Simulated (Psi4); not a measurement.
# DSD-PBEP86/def2-SVPD (density fitting for correlation) run of C2H4O (oxirane)

What is the vertical electron affinity of C2H4O (oxirane) at DSD-PBEP86/def2-SVPD (density fitting for correlation)? 

The calculation is run with Psi4 1.11.

## (1) The structure to begin with

The species is C2H4O (7 atoms), meant as a singlet with charge 0. SMILES: `C1CO1`. The shape is that of a PBE0-D4/def2-TZVP optimisation.

Bond lengths: C1–C2 1.458 Å, C1–O3 1.416 Å, C2–O3 1.416 Å, C1–H4 1.087 Å, C1–H5 1.087 Å, C2–H6 1.087 Å, C2–H7 1.087 Å. Some angles: C1–C2–O3 59.0°, C2–C1–O3 59.0°, C1–O3–C2 62.0°, C1–C2–H6 119.5°, C1–C2–H7 119.5°, O3–C2–H6 115.3°, O3–C2–H7 115.3°, C2–C1–H4 119.5°, C2–C1–H5 119.5°, O3–C1–H4 115.3°.

## (2) The energy at DSD-PBEP86/def2-SVPD (density fitting for correlation)

job.json

```json
{
  "schema_name": "qcschema_input",
  "schema_version": 1,
  "molecule": {
    "schema_name": "qcschema_molecule",
    "schema_version": 2,
    "symbols": ["C", "C", "O", "H", "H", "H", "H"],
    "geometry": [-1.14233944, -0.51570626, -0.57390982, 1.22832198, 0.31029303, 0.56124866, -0.64231791, 2.07983257, -0.16308336, -1.17011842, -1.10492287, -2.54149267, -2.60479849, -1.32866644, 0.61775147, 1.50611172, 0.10355699, 2.5860902, 2.9407918, 0.32730056, -0.57315393],
    "molecular_charge": 0,
    "molecular_multiplicity": 1,
    "fix_symmetry": "c1",
    "fix_com": true,
    "fix_orientation": true
  },
  "driver": "energy",
  "model": {
    "method": "dsd-pbep86",
    "basis": "def2-SVPD"
  },
  "keywords": {
    "puream": true,
    "e_convergence": 1e-09,
    "d_convergence": 1e-08,
    "scf_type": "pk",
    "dft_radial_points": 99,
    "dft_spherical_points": 590,
    "num_frozen_docc": 3
  }
}
```

On the command line:

```bash
psi4 --qcschema job.json -n 1 --memory 1600MB
```

stdout (excerpt; [...] marks lines left out):

```text
[...]
  Running in c1 symmetry.
[...]
  Nuclear repulsion =   75.707398170660454
[...]
  Multiplicity = 1
[...]
  Nalpha       = 12
  Nbeta        = 12
[...]
    Number of basis functions: 95
[...]
   @RKS iter   1:  -153.06142790429408   -2.87148e-01   3.58800e-03 ADIIS/DIIS
[...]
   @RKS iter  10:  -153.12113208488501   -2.04636e-12   2.39168e-09 DIIS
[...]
    Orbital Energies [Eh]
    ---------------------
    Doubly Occupied:
       1A    -20.080920     2A    -10.923536     3A    -10.922903
       4A     -1.303151     5A     -0.840053     6A     -0.785544
       7A     -0.650283     8A     -0.612409     9A     -0.511811
      10A     -0.493806    11A     -0.415640    12A     -0.397851
[...]
  @RKS Final Energy:  -153.12113208488501
   => Energetics <=
    Nuclear Repulsion Energy =             75.7073981706604542
    One-Electron Energy =                -357.5238741579259454
    Two-Electron Energy =                 134.6487470407915339
    DFT Exchange-Correlation Energy =      -5.9534031384110229
    Empirical Dispersion Energy =           0.0000000000000000
    VV10 Nonlocal Energy =                  0.0000000000000000
    Total Energy =                       -153.1211320848850050
[...]
 Multipole Moments:
 ------------------------------------------------------------------------------------
     Multipole            Electronic (a.u.)      Nuclear  (a.u.)        Total (a.u.)
 ------------------------------------------------------------------------------------
 L = 1.  Multiply by 2.5417464519 to convert [e a0] to [Debye]
 Dipole X            :          4.2006297           -3.9506614            0.2499683
 Dipole Y            :        -14.1995646           13.4034494           -0.7961152
 Dipole Z            :          1.3486068           -1.2914388            0.0571680
 Magnitude           :                                                    0.8363921
[...]
```

The result, in JSON:

```text
{
 "driver": "energy",
 "model": {
  "method": "dsd-pbep86",
  "basis": "def2-SVPD"
 },
 "success": true,
 "return_result": -153.375245252552,
 "properties": {
  "calcinfo_nbasis": 95,
  "calcinfo_nmo": 95,
  "calcinfo_nalpha": 12,
  "calcinfo_nbeta": 12,
  "calcinfo_natom": 7,
  "nuclear_repulsion_energy": 75.70739817066045,
  "return_energy": -153.375245252552,
  "scf_one_electron_energy": -357.52387415792595,
  "scf_two_electron_energy": 134.64874704079153,
  "scf_xc_energy": -5.953403138411023,
  "scf_dipole_moment": [0.24996831480108428, -0.79611521883953, 0.05716804140018095],
  "scf_total_energy": -153.121132084885,
  "scf_iterations": 10
 }
}
```

It took 11 s on 1 thread of Intel Xeon 6975P-C (Granite Rapids), shared host; peak memory 0.73 GiB.

## (3) The doublet anion, same level

c2h4o.in

```
memory 1600 mb

molecule {
  -1 2
  C     -1.14233944    -0.51570626    -0.57390982
  C      1.22832198     0.31029303     0.56124866
  O     -0.64231791     2.07983257    -0.16308336
  H     -1.17011842    -1.10492287    -2.54149267
  H     -2.60479849    -1.32866644     0.61775147
  H      1.50611172     0.10355699     2.58609020
  H      2.94079180     0.32730056    -0.57315393
  units bohr
  symmetry c1
}

set globals {
  basis def2-SVPD
  reference uks
  puream true
  e_convergence 1e-09
  d_convergence 1e-08
  scf_type pk
  dft_radial_points 99
  dft_spherical_points 590
  num_frozen_docc 3
  maxiter 100
}

E, wfn = energy("dsd-pbep86", return_wfn=True)
print_variables()
```

On the command line:

```bash
psi4 c2h4o.in c2h4o.out -n 1
```

c2h4o.out (excerpt; [...] marks lines left out):

```text
[...]
  Running in c1 symmetry.
[...]
  Nuclear repulsion =   75.707398170660454
[...]
  Multiplicity = 2
[...]
  Nalpha       = 13
  Nbeta        = 12
[...]
    Number of basis functions: 95
[...]
   @UKS iter   1:  -152.72734905039644    4.69303e-02   6.07585e-03 ADIIS/DIIS
[...]
   @UKS iter  18:  -153.03262397625386   -1.23919e-11   5.33667e-09 DIIS
[...]
   @S^2 Observed:                7.504469064E-01
[...]
    Orbital Energies [Eh]
    ---------------------
    Alpha Occupied:
       1A    -19.907552     2A    -10.740398     3A    -10.739755
       4A     -1.129668     5A     -0.663925     6A     -0.610313
       7A     -0.471736     8A     -0.441234     9A     -0.338029
      10A     -0.312603    11A     -0.240538    12A     -0.224686
      13A      0.103817
    Alpha Virtual:
      14A      0.207627    15A      0.246494    16A      0.246999
      17A      0.303401    18A      0.305132    19A      0.331218
      20A      0.347283    21A      0.358698    22A      0.371432
      23A      0.399291    24A      0.409072    25A      0.446269
[...]
  @UKS Final Energy:  -153.03262397625386
   => Energetics <=
    Nuclear Repulsion Energy =             75.7073981706604542
    One-Electron Energy =                -361.6868653107077876
    Two-Electron Energy =                 138.9396625222586295
    DFT Exchange-Correlation Energy =      -5.9928193584651330
    Empirical Dispersion Energy =           0.0000000000000000
    VV10 Nonlocal Energy =                  0.0000000000000000
    Total Energy =                       -153.0326239762538592
[...]
 Multipole Moments:
 ------------------------------------------------------------------------------------
     Multipole            Electronic (a.u.)      Nuclear  (a.u.)        Total (a.u.)
 ------------------------------------------------------------------------------------
 L = 1.  Multiply by 2.5417464519 to convert [e a0] to [Debye]
 Dipole X            :         -1.0503763            0.7182576           -0.3321187
 Dipole Y            :          3.3459553           -2.2872290            1.0587263
 Dipole Z            :         -0.2403356            0.1643550           -0.0759807
 Magnitude           :                                                    1.1121948
[...]
```

It took 25 s on 1 thread of Intel Xeon 6975P-C (Granite Rapids), shared host; peak memory 0.74 GiB.

## (4) Summary of results

At DSD-PBEP86/def2-SVPD (density fitting for correlation), 3 core orbitals frozen:

```
                                                               quantity          value
                                            singlet C2H4O: total energy  -153.37525 Eh
                       singlet C2H4O: HOMO energy (SCF part's orbitals)      -10.83 eV
                       singlet C2H4O: LUMO energy (SCF part's orbitals)        2.12 eV
                     singlet C2H4O: HOMO–LUMO gap (SCF part's orbitals)       12.95 eV
                                            doublet anion: total energy  -153.29416 Eh
doublet anion: HOMO energy (SCF part's orbitals) (highest over α and β)        2.82 eV
 doublet anion: LUMO energy (SCF part's orbitals) (lowest over α and β)        5.65 eV
                                                    doublet anion: ⟨S²⟩          0.750
                      vertical electron affinity (to the doublet anion)      -2.206 eV
```

What this shows: The anion lies 2.21 eV (51 kcal/mol) above the neutral: the electron isn't bound at this level, and such a value depends on the basis. The HOMO (doublet anion) lies at positive energy, 2.82 eV; only total energies tell whether the electron is bound.
